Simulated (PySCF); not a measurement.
**Static response to an electric field**

Species: C4H9P.
Geometry (GFN2-xTB, Å), atoms numbered from 1 in this order:
```
atom  x, y, z in Å
C1    -1.5117   -0.5671    0.4811
C2    -0.6386   -0.0456   -0.6633
C3     0.6371    0.5432   -0.1376
C4     1.7672   -0.4153    0.0596
P5     0.8364    2.1604    0.2787
H6    -2.4380   -0.9814    0.0901
H7    -1.7537    0.2424    1.1670
H8    -0.9935   -1.3447    1.0374
H9    -0.4079   -0.8709   -1.3419
H10   -1.2033    0.7071   -1.2193
H11    2.0691   -0.8444   -0.8975
H12    2.6282    0.0776    0.5070
H13    1.4605   -1.2397    0.7046
H14   -0.4523    2.5779   -0.0881
```

Level: CAM-B3LYP/def2-SVPD (PySCF), static field, nuclei fixed, core orbitals frozen in the response. The polarisability tensor in these axes (au):

```
x   75.47  3.79  1.53
y    3.79 92.97  4.65
z    1.53  4.65 61.72
```

Question: What are the eigenvalues, a third of the trace, and Δα (Δα² = ½Σ(αi − αj)² over the three pairs)?

Answer: Principal values 60.97, 74.71 and 94.47 au; mean 76.72 au = 11.37 Å³ = 12.65 × 10⁻⁴⁰ C²·m²/J; Δα = 29.17 au (38 % of the mean).

Question: What is the dipole moment, and where does it point?

Answer: (-0.74, -1.62, -0.49) D, 1.85 D in size, pointing from the negative to the positive side. Measured along this direction, the outermost atoms are P5 at the negative end and H6 at the positive end.

Question: What are the principal values of the traceless quadrupole moment, Θ = ½Σq(3rr − r²1), about the centre of nuclear charge?

Answer: -3.45, -0.40, 3.85 D·Å. The values depend on the origin, since the dipole doesn't vanish. The electronic extent ⟨r²⟩ about the same centre is 641 bohr², a root-mean-square distance of 1.93 Å for the 48 electrons.

Question: Directions of the eigenvectors, and the extent of the frame along each?

Answer: Largest value along (0.20, 0.97, 0.15), where the nuclei span 3.82 Å; middle along (0.98, -0.21, 0.04), 4.74 Å; least along (-0.07, -0.14, 0.99), 2.49 Å. The strongest response doesn't lie along the longest of the three spans.

Question: Refractivity n − 1 of an ideal gas of it at 273.15 K and 1 atm, from the electronic α?

Answer: N = p/kT = 2.6868 × 10¹⁹ cm⁻³, so n − 1 = 2π × N × 11.37 × 10⁻²⁴ cm³ = 1919 × 10⁻⁶ at long wavelengths, for an ideal gas.

The structure is a single GFN2-xTB conformer in the gas phase; no vibrational or solvent corrections.

The TDDFT CAM-B3LYP/def2-SVPD run behind this (14 atoms in its input) needed 18 s of wall time on one thread of Arm Neoverse V2, with a peak memory of 0.76 GiB. The host was shared with other jobs, which can slow a run.
